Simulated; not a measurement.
Job for the program: R-CCSD(T)/cc-pVDZ on CH3NO (SMILES NC=O), a point of a torsion scan.

Input:
```yaml
crystal:
  periodic: [false, false, false]
  atoms:
    - {symbol: N, position_ang: [-0.72057233, 0.13930540, 0.14722410]}
    - {symbol: C, position_ang: [0.64547323, 0.11531853, 0.01332599]}
    - {symbol: O, position_ang: [1.24514619, 0.24418488, -1.01763193]}
    - {symbol: H, position_ang: [-1.14939896, -0.68474843, 0.53948150]}
    - {symbol: H, position_ang: [-1.17403516, 0.37407610, -0.73326693]}
    - {symbol: H, position_ang: [1.14682629, -0.08026938, 0.97896754]}
basis:
  gaussian:
    orbitals: cc-pVDZ
magnetization: {spin_polarized: false}
correlation: {method: ccsd_t, electrons: outside_noble_gas}
scf: {lower_state_search: off}
```

Output:

```
WARN dft: RAYON_NUM_THREADS=1 ignored (pool sized by the plan → 1); use --threads N
Functional definition: HF
these checks for a lower state are left out or cut short: stability, starts, cluster_reference, orbital_swaps, neighbouring_geometries, increment
integrals: 0.02 GiB planned
522 factors; integrals over basis functions are off by at most 1.3e-3 eV
mean field: 0.08 GiB planned
mean field evaluation 1: about -4594.2641 eV, gradient 3.7e1 eV
mean field evaluation 2: about -4594.2665 eV, gradient 3.7e1 eV
mean field evaluation 4: about -4597.0797 eV, gradient 3.6e0 eV
mean field evaluation 8: about -4597.1326 eV, gradient 2.0e-1 eV
mean field -4597.13285568 eV, -168.9415163976 hartree, gradient 2.3e-6 eV, S^2 0.000000; 0 other end points of the search recorded, 0 dependent functions left out
3 core orbitals not correlated
reference -4597.13285568 eV, -168.9415163976 hartree; 9, 9 occupied and 45, 45 virtual orbitals, 522 factors
second order -13.10982796 eV of doubles, -0.00000000 eV of singles
coupled cluster: 0.10 GiB planned
cycle   1  -13.18776082 eV  change   -7.8e-2 eV  update   9.3e-2
cycle   2  -13.54164155 eV  change   -3.5e-1 eV  update   2.8e-2
cycle   3  -13.64762448 eV  change   -1.1e-1 eV  update   1.6e-2
cycle   4  -13.63967724 eV  change    7.9e-3 eV  update   3.9e-3
cycle   5  -13.63801617 eV  change    1.7e-3 eV  update   1.6e-3
cycle   6  -13.63836288 eV  change   -3.5e-4 eV  update   5.5e-4
cycle   7  -13.63801006 eV  change    3.5e-4 eV  update   2.4e-4
cycle   8  -13.63793982 eV  change    7.0e-5 eV  update   1.1e-4
cycle   9  -13.63797914 eV  change   -3.9e-5 eV  update   5.8e-5
cycle  10  -13.63797107 eV  change    8.1e-6 eV  update   2.4e-5
cycle  11  -13.63798650 eV  change   -1.5e-5 eV  update   1.0e-5
perturbative correction -0.41287201 eV, -0.0151727663 hartree
Total energy: -4611.18371418 eV, -169.4578759237 hartree
Checks for a lower state left out: stability, starts, cluster_reference, orbital_swaps, neighbouring_geometries, increment
```

The run converged.

Cost: around 1.3 core-seconds (rough).
